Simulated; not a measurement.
Input file for the program: R-CCSD(T)/aug-cc-pV(T+d)Z on CHN (SMILES C#N). Files ending in .json are basis or fitting sets from the Basis Set Exchange.

Input:
```yaml
crystal:
  periodic: [false, false, false]
  atoms:
    - {symbol: C, position_ang: [0.57626914, 1.53751556, -0.61857918]}
    - {symbol: N, position_ang: [0.60171230, 1.15179999, 0.45781194]}
    - {symbol: H, position_ang: [0.55289692, 1.89771196, -1.62295007]}
basis:
  gaussian:
    orbitals: aug-cc-pV_T+d_Z.json
magnetization: {spin_polarized: false}
correlation: {method: ccsd_t, electrons: outside_noble_gas}
scf: {lower_state_search: off}
```

The head of its log:

```
WARN dft: RAYON_NUM_THREADS=1 ignored (pool sized by the plan → 1); use --threads N
Functional definition: HF
these checks for a lower state are left out or cut short: stability, starts, cluster_reference, orbital_swaps, neighbouring_geometries, increment
integrals: 0.16 GiB planned
674 factors; integrals over basis functions are off by at most 1.0e-3 eV
mean field: 0.16 GiB planned
mean field evaluation 1: about -2526.2501 eV, gradient 2.9e1 eV
mean field evaluation 2: about -2526.2543 eV, gradient 2.9e1 eV
mean field evaluation 4: about -2528.1842 eV, gradient 2.9e0 eV
mean field evaluation 8: about -2528.2167 eV, gradient 1.4e-4 eV
mean field -2528.21666967 eV, -92.9102489236 hartree, gradient 2.4e-6 eV, S^2 0.000000; 0 other end points of the search recorded, 0 dependent functions left out
2 core orbitals not correlated
reference -2528.21666967 eV, -92.9102489236 hartree; 5, 5 occupied and 108, 108 virtual orbitals, 674 factors
```

**Question.** Give the final energy of this run.

**Answer.** -93.2806 hartree (reference determinant -92.9102, T1 diagnostic 0.014).
